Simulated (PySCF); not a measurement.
**Unknown compound**

An unknown has the formula C4H6O. Its calculated NMR data are:

¹H NMR (400 MHz, computed): δ 7.85 (d, J = 1.9 Hz, 2H), 3.74 (t, J = 1.9 Hz, 1H), 3.28 (s, 3H).

¹³C{¹H} NMR (computed): δ 132.4 (CH), 57.1 (CH3), 56.0 (CH).

Method: structure optimised with PBE0-D3(BJ)/def2-SVP, NMR shieldings at B3LYP/pcSseg-2/GIAO, couplings computed with B3LYP/pcJ-1 (without the spin–dipole term), in PySCF 2.14 (no solvent, averaged over atoms made equivalent by symmetry, fast rotation or ring inversion, non-relativistic, single conformer).

δ = σ(ref) − σ, references computed at the same level: ¹H and ¹³C vs TMS.

Question: Propose a structure and justify it.

Answer: 
- The formula gives 2 degrees of unsaturation (1 ring in the answer).
- 3 carbon signals for 4 carbons: some carbons are equivalent by symmetry or fast rotation.
- Carbon types of the structure: 3 × CH, 1 × CH3, which accounts for all hydrogens.
- δC 132.4: alkene CH; an sp2 carbon of a C=C bond.
- δC 57.1: methyl carbon bonded to O; deshielded by the electronegative neighbour.
- δC 56.0: three-membered-ring carbon; the inductive effect lowers its shielding.
- δH 7.85: hydrogen on an alkene CH; a vinylic proton, deshielded by the sp2 carbon and the C=C anisotropy.
- δH 3.74: hydrogen on a three-membered-ring carbon; its carbon carries O, which withdraws density.
- δH 3.28: hydrogen on a methyl carbon bonded to O; its carbon carries O, an electronegative neighbour.

Structure: SMILES COC1C=C1.

The shifts were computed for this structure.

Splittings below 1 Hz are ignored in the labels, and close J values are merged. Unscaled 3J(H,H) at this level run about 10 % above measured values. Shifts are as computed. Against solution values, carbons near 30 ppm lie about +3 ppm off and those near 130 ppm about +8 ppm. Of 1211 compounds with measured shifts, 218 miss one by over three times the rms of a fit or turn the order of signals round; such compounds aren't used in these exercises.

Wall-clock times with 11 atoms in the input: B3LYP/pcJ-1 indirect spin-spin coupling, 17 s; B3LYP/pcSseg-2 NMR shielding, 34 s. They ran on one thread (processor not recorded). This isn't a like-for-like benchmark.
